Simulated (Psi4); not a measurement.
# CCSD(T)/6-31G(d) (spherical functions, sweep point 7) run of FHSi (SMILES F[SiH])

What is the energy change on altering one bond length of FHSi at CCSD(T)/6-31G* (spherical functions, sweep point 7)? 

The results are computed with Psi4 1.11.

## (1) The system as given

FHSi has 3 atoms, charge 0, and is taken as a singlet. SMILES: `F[SiH]`. The shape is that of a PBE0-D4/def2-TZVP optimisation.

Bond lengths: F1–Si2 1.612 Å, Si2–H3 1.541 Å. Angles: F1–Si2–H3 96.3°.

## (2) The energy at CCSD(T)/6-31G(d) (spherical functions, sweep point 7)

File fhsi.inp:

```
memory 1.6 GB

molecule mol {
  0 1
  F     -1.090200     0.024400    -0.602300
  Si     0.186800     0.629400     0.173800
  H      0.892400    -0.718600     0.415300
  units angstrom
  symmetry c1
}

set {
  basis           6-31G*
  reference       rhf
  puream          true
  scf_type        pk
  num_frozen_docc 6
}

e_tot, wfn = energy('ccsd(t)', return_wfn=True)
```

Run with:

```console
psi4 -i fhsi.inp -o fhsi.out -n 1
```

fhsi.out, shortened:

```text
[...]
  Running in c1 symmetry.
[...]
  Nuclear repulsion =   48.194575348987868
[...]
  Multiplicity = 1
[...]
  Nalpha       = 12
  Nbeta        = 12
[...]
    Number of basis functions: 34
[...]
   @RHF iter   1:  -388.89854594344087   -7.49062e-01   8.32746e-03 ADIIS/DIIS
[...]
   @RHF iter  10:  -388.92936557579583   -1.36424e-12   5.14549e-09 DIIS
[...]
    Orbital Energies [Eh]
    ---------------------
    Doubly Occupied:
       1A    -68.826854     2A    -26.281743     3A     -6.179265
       4A     -4.282047     5A     -4.281352     6A     -4.278809
       7A     -1.576702     8A     -0.748564     9A     -0.662444
      10A     -0.645572    11A     -0.560219    12A     -0.347947
[...]
  @RHF Final Energy:  -388.92936557579583
   => Energetics <=
    Nuclear Repulsion Energy =             48.1945753489878683
    One-Electron Energy =                -636.9048466032505758
    Two-Electron Energy =                 199.7809056784668371
    Total Energy =                       -388.9293655757958277
[...]
 Multipole Moments:
 ------------------------------------------------------------------------------------
     Multipole            Electronic (a.u.)      Nuclear  (a.u.)        Total (a.u.)
 ------------------------------------------------------------------------------------
 L = 1.  Multiply by 2.5417464519 to convert [e a0] to [Debye]
 Dipole X            :         -1.6573602            2.1060013            0.4486411
 Dipole Y            :          0.7717600           -0.6919729            0.0797871
 Dipole Z            :          0.0000000            0.0000000            0.0000000
 Magnitude           :                                                    0.4556806
[...]
      * MP2 total energy                      = -389.170609709172936
[...]
      * CCSD total energy                     = -389.188732575526899
[...]
      * CCSD(T) total energy                  = -389.193782510464473
[...]
```

It took 3 s on 1 thread of Intel Xeon Platinum 8259CL at 2.50GHz (Skylake/Cascade Lake), shared host; peak memory 0.2 GiB.

## (3) The distorted shape, same level

File job.inp:

```
memory 1.6 GB

molecule system {
  F     -1.728738    -0.278118    -0.990373
  Si     0.186800     0.629400     0.173800
  H      0.892400    -0.718600     0.415300
  units angstrom
  symmetry c1
}

set {
  basis 6-31G*
  puream true
  scf_type pk
  num_frozen_docc 6
}

e, wfn = energy('ccsd(t)', return_wfn=True)
```

Run with:

```console
psi4 -n 1 job.inp job.out
```

job.out, shortened:

```text
[...]
  Running in c1 symmetry.
[...]
  Nuclear repulsion =   33.964543371920776
[...]
  Multiplicity = 1
[...]
  Nalpha       = 12
  Nbeta        = 12
[...]
    Number of basis functions: 34
[...]
   @RHF iter   1:  -388.69686745660943   -1.01795e+00   1.36298e-02 DIIS/ADIIS
[...]
   @RHF iter  12:  -388.79870200858795   -8.64020e-12   8.10074e-09 DIIS
[...]
    Orbital Energies [Eh]
    ---------------------
    Doubly Occupied:
       1A    -68.905676     2A    -26.125563     3A     -6.252798
       4A     -4.354070     5A     -4.352208     6A     -4.351010
       7A     -1.357540     8A     -0.689018     9A     -0.476419
      10A     -0.465222    11A     -0.455097    12A     -0.400705
[...]
  @RHF Final Energy:  -388.79870200858795
   => Energetics <=
    Nuclear Repulsion Energy =             33.9645433719207759
    One-Electron Energy =                -609.1558390840034463
    Two-Electron Energy =                 186.3925937034947538
    Total Energy =                       -388.7987020085879522
[...]
 Multipole Moments:
 ------------------------------------------------------------------------------------
     Multipole            Electronic (a.u.)      Nuclear  (a.u.)        Total (a.u.)
 ------------------------------------------------------------------------------------
 L = 1.  Multiply by 2.5417464519 to convert [e a0] to [Debye]
 Dipole X            :         -0.5235633            2.8150479            2.2914846
 Dipole Y            :          1.1292225           -0.4033263            0.7258961
 Dipole Z            :         -0.0000000            0.0000000           -0.0000000
 Magnitude           :                                                    2.4037111
[...]
      * MP2 total energy                      = -389.052002541656861
[...]
      * CCSD total energy                     = -389.070894981865933
[...]
      * CCSD(T) total energy                  = -389.079146223915245
[...]
```

Run time: 3.6 s. Hardware: 1 thread of Intel Xeon Platinum 8259CL at 2.50GHz (Skylake/Cascade Lake), shared host; peak memory 0.2 GiB.

## (4) What came out

At CCSD(T)/6-31G* (spherical functions, sweep point 7), 6 core orbitals frozen:

| quantity | value |
| --- | --- |
| first shape: total energy | -389.19378 Eh |
| first shape: HOMO energy (Hartree–Fock orbitals) | -9.47 eV |
| first shape: LUMO energy (Hartree–Fock orbitals) | 0.69 eV |
| first shape: HOMO–LUMO gap (Hartree–Fock orbitals) | 10.16 eV |
| first shape: correlation energy (6 core orbitals frozen) | -264.4 mEh |
| first shape: (T) correction | -5.05 mEh |
| first shape: T1 diagnostic | 0.017 |
| distorted shape: total energy | -389.07915 Eh |
| distorted shape: HOMO energy (Hartree–Fock orbitals) | -10.90 eV |
| distorted shape: LUMO energy (Hartree–Fock orbitals) | -0.91 eV |
| distorted shape: HOMO–LUMO gap (Hartree–Fock orbitals) | 9.99 eV |
| distorted shape: correlation energy (6 core orbitals frozen) | -280.4 mEh |
| distorted shape: (T) correction | -8.25 mEh |
| distorted shape: T1 diagnostic | 0.036 |
| energy change with the F1–Si2 bond stretched from 1.612 to 2.418 Å | 3.119 eV |

What this shows: One bond (distorted shape) is far stretched, which a spin-restricted single reference describes badly; perturbation theory on it can break down and give far too much correlation. With the F1–Si2 bond stretched from 1.612 to 2.418 Å the energy rises by 3.12 eV (301 kJ/mol). The first shape isn't relaxed at this level, so the change isn't measured from a minimum. A restricted reference can't describe the breaking bond well at this length. The triples (first shape) make up 1.9 % of the correlation energy. The T1 diagnostic (distorted shape) of 0.036 is above the customary mark of 0.02, so a single reference may not serve. The triples (distorted shape) make up 2.9 % of the correlation energy.
